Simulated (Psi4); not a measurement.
**BNH2O (SMILES BN=O) at MP2/aug-cc-pVDZ**

What is the vertical ionisation energy of BNH2O at MP2/aug-cc-pVDZ? 

Program for the calculation: Psi4 1.11.

2 further runs of the same task are left out: 2 set aside as unsound or not needed.

### 1 The molecule

The species is BNH2O (5 atoms), meant as a singlet with charge 0. SMILES: `BN=O`. The coordinates come from a GFN2-xTB relaxation.

Bond lengths: B1–N2 1.295 Å, N2–O3 1.192 Å, B1–H4 1.165 Å, B1–H5 1.166 Å. Angles: B1–N2–O3 179.9°, N2–B1–H4 118.8°, N2–B1–H5 118.8°, H4–B1–H5 122.4°.

### 2 The energy at MP2/aug-cc-pVDZ

Contents of job.json:

```json
{
 "schema_name": "qcschema_input",
 "schema_version": 1,
 "molecule": {
  "schema_name": "qcschema_molecule",
  "schema_version": 2,
  "symbols": ["B", "N", "O", "H", "H"],
  "geometry": [-0.57307834, 0.72699654, -0.39019065, 0.82242771, -1.0432611, 0.56113528, 2.10464468, -2.67468056, 1.43664539, -2.19007919, 0.17368473, -1.77921494, -0.16391484, 2.8172604, 0.17162493],
  "molecular_charge": 0,
  "molecular_multiplicity": 1,
  "fix_symmetry": "c1",
  "fix_com": true,
  "fix_orientation": true
 },
 "driver": "energy",
 "model": {
  "method": "mp2",
  "basis": "aug-cc-pVDZ"
 },
 "keywords": {
  "puream": true,
  "e_convergence": 1e-09,
  "d_convergence": 1e-08,
  "scf_type": "pk",
  "num_frozen_docc": 3,
  "mp2_type": "conv"
 }
}
```

Run with:

```console
$ psi4 --qcschema job.json -n 1 --memory 1600MB
```

stdout:

```text
[...]
  Running in c1 symmetry.
[...]
  Nuclear repulsion =   58.612788406013664
[...]
  Multiplicity = 1
[...]
  Nalpha       = 11
  Nbeta        = 11
[...]
    Number of basis functions: 87
[...]
   @RHF iter   1:  -155.00862553937532   -7.88355e-01   3.08147e-03 DIIS/ADIIS
[...]
   @RHF iter  12:  -155.07007189891698   -1.42109e-11   5.16136e-09 DIIS
[...]
    Orbital Energies [Eh]
    ---------------------
    Doubly Occupied:
       1A    -20.687439     2A    -15.736175     3A     -7.620106
       4A     -1.558274     5A     -1.086180     6A     -0.786902
       7A     -0.710967     8A     -0.656345     9A     -0.621255
      10A     -0.506723    11A     -0.404125
[...]
  @RHF Final Energy:  -155.07007189891698
   => Energetics <=
    Nuclear Repulsion Energy =             58.6127884060136637
    One-Electron Energy =                -326.6167368147519028
    Two-Electron Energy =                 112.9338765098212320
    Total Energy =                       -155.0700718989169786
[...]
 Multipole Moments:
 ------------------------------------------------------------------------------------
     Multipole            Electronic (a.u.)      Nuclear  (a.u.)        Total (a.u.)
 ------------------------------------------------------------------------------------
 L = 1.  Multiply by 2.5417464519 to convert [e a0] to [Debye]
 Dipole X            :        -17.6262943           17.3747657           -0.2515287
 Dipole Y            :         22.3935224          -22.0743444            0.3191780
 Dipole Z            :        -12.0338372           11.8625668           -0.1712703
 Magnitude           :                                                    0.4409930
[...]
	SCS-MP2 Total Energy (a.u.)        :  -155.51755245176173
	SOS-MP2 Total Energy (a.u.)        :  -155.47890132775188
	SCSN-MP2 Total Energy (a.u.)       :  -155.27414983368902
[...]
	SOS-PI-MP2 Total Energy (a.u.)     :  -155.54703956589105
[...]
	MP2 Total Energy (a.u.)            :  -155.52671646164231
[...]
```

The result, in JSON:

```text
{
 "driver": "energy",
 "model": {
  "method": "mp2",
  "basis": "aug-cc-pVDZ"
 },
 "success": true,
 "return_result": -155.5267164616423,
 "properties": {
  "calcinfo_nbasis": 87,
  "calcinfo_nmo": 87,
  "calcinfo_nalpha": 11,
  "calcinfo_nbeta": 11,
  "calcinfo_natom": 5,
  "nuclear_repulsion_energy": 58.612788406013664,
  "return_energy": -155.5267164616423,
  "scf_one_electron_energy": -326.6167368147519,
  "scf_two_electron_energy": 112.93387650982123,
  "scf_dipole_moment": [-0.25152865952710357, 0.319178002741058, -0.1712703344450901],
  "scf_total_energy": -155.07007189891698,
  "scf_iterations": 12,
  "mp2_same_spin_correlation_energy": -0.11595337202956404,
  "mp2_opposite_spin_correlation_energy": -0.34069119069575926,
  "mp2_singles_energy": 0.0,
  "mp2_doubles_energy": -0.4566445627253233,
  "mp2_correlation_energy": -0.45664456272533016,
  "mp2_total_energy": -155.5267164616423
 }
}
```

It took 4.5 s on 1 thread of INTEL XEON PLATINUM 8581C at 2.10GHz (Emerald Rapids), shared host; peak memory 0.42 GiB.

### 3 The doublet cation

Contents of input.in:

```
memory 1600 mb

molecule {
  1 2
  B     -0.303260     0.384710    -0.206480
  N      0.435210    -0.552070     0.296940
  O      1.113730    -1.415380     0.760240
  H     -1.158940     0.091910    -0.941520
  H     -0.086740     1.490830     0.090820
  symmetry c1
}

set basis aug-cc-pVDZ
set reference uhf
set puream true
set e_convergence 1e-09
set d_convergence 1e-08
set scf_type pk
set num_frozen_docc 3
set mp2_type conv
set maxiter 200

e, wfn = energy("mp2", return_wfn=True)
print_variables()
```

Run with:

```console
$ psi4 -i input.in -o input.out -n 1
```

input.out:

```text
[...]
  Running in c1 symmetry.
[...]
  Nuclear repulsion =   58.612788367927152
[...]
  Multiplicity = 2
[...]
  Nalpha       = 11
  Nbeta        = 10
[...]
    Number of basis functions: 87
[...]
   @UHF iter   1:  -154.63421650165040   -4.13946e-01   4.30572e-03 DIIS/ADIIS
[...]
   @UHF iter  22:  -154.74087246696581   -2.16005e-12   3.55197e-09 DIIS
[...]
   @S^2 Observed:                8.825433640E-01
[...]
    Orbital Energies [Eh]
    ---------------------
    Alpha Occupied:
       1A    -21.119856     2A    -16.080529     3A     -7.923334
       4A     -1.960240     5A     -1.446231     6A     -1.160948
       7A     -1.137038     8A     -1.048663     9A     -0.874877
      10A     -0.807465    11A     -0.795828
    Alpha Virtual:
      12A     -0.265020    13A     -0.130851    14A     -0.110986
      15A     -0.079588    16A     -0.071386    17A     -0.051799
      18A     -0.035351    19A     -0.024503    20A     -0.019536
      21A      0.010592    22A      0.016268    23A      0.027777
      24A      0.043618    25A      0.069178    26A      0.081080
[...]
  @UHF Final Energy:  -154.74087246696581
   => Energetics <=
    Nuclear Repulsion Energy =             58.6127883679271520
    One-Electron Energy =                -319.3645283369463073
    Two-Electron Energy =                 106.0108675020532871
    Total Energy =                       -154.7408724669658397
  UHF NO Occupations:
  HONO-2 :    9  A 1.9940695
  HONO-1 :   10  A 1.9415597
[...]
 Multipole Moments:
 ------------------------------------------------------------------------------------
     Multipole            Electronic (a.u.)      Nuclear  (a.u.)        Total (a.u.)
 ------------------------------------------------------------------------------------
 L = 1.  Multiply by 2.5417464519 to convert [e a0] to [Debye]
 Dipole X            :          0.8496826           -1.2889368           -0.4392542
 Dipole Y            :         -1.0805415            1.6382498            0.5577084
 Dipole Z            :          0.5815660           -0.8807805           -0.2992145
 Magnitude           :                                                    0.7703974
[...]
	SCS-MP2 Total Energy (a.u.)        :  -155.14309905242800
	SOS-MP2 Total Energy (a.u.)        :  -155.10639217297501
	SCSN-MP2 Total Energy (a.u.)       :  -154.93468479047766
[...]
	SOS-PI-MP2 Total Energy (a.u.)     :  -155.16731212397653
[...]
	MP2 Total Energy (a.u.)            :  -155.15559286033246
[...]
```

Run time: 7.8 s. Hardware: 1 thread of INTEL XEON PLATINUM 8581C at 2.10GHz (Emerald Rapids), shared host; peak memory 0.42 GiB.

### 4 Results

At MP2/aug-cc-pVDZ, 3 core orbitals frozen:

```
                                                                  quantity          value
                                               singlet BNH2O: total energy  -155.52672 Eh
                        singlet BNH2O: HOMO energy (Hartree–Fock orbitals)      -11.00 eV
                        singlet BNH2O: LUMO energy (Hartree–Fock orbitals)        1.14 eV
                      singlet BNH2O: HOMO–LUMO gap (Hartree–Fock orbitals)       12.14 eV
                singlet BNH2O: correlation energy (3 core orbitals frozen)     -456.6 mEh
                                              doublet cation: total energy  -155.15559 Eh
doublet cation: HOMO energy (Hartree–Fock orbitals) (highest over α and β)      -21.21 eV
 doublet cation: LUMO energy (Hartree–Fock orbitals) (lowest over α and β)       -7.22 eV
               doublet cation: correlation energy (3 core orbitals frozen)     -414.7 mEh
                         doublet cation: ⟨S²⟩ of the reference determinant          0.883
                        vertical ionisation energy (to the doublet cation)      10.099 eV
```

**Reading.** The vertical ionisation energy comes to 10.10 eV (233 kcal/mol). ⟨S²⟩ (doublet cation) is 0.88 where a pure doublet has 0.75: the reference is spin-contaminated.
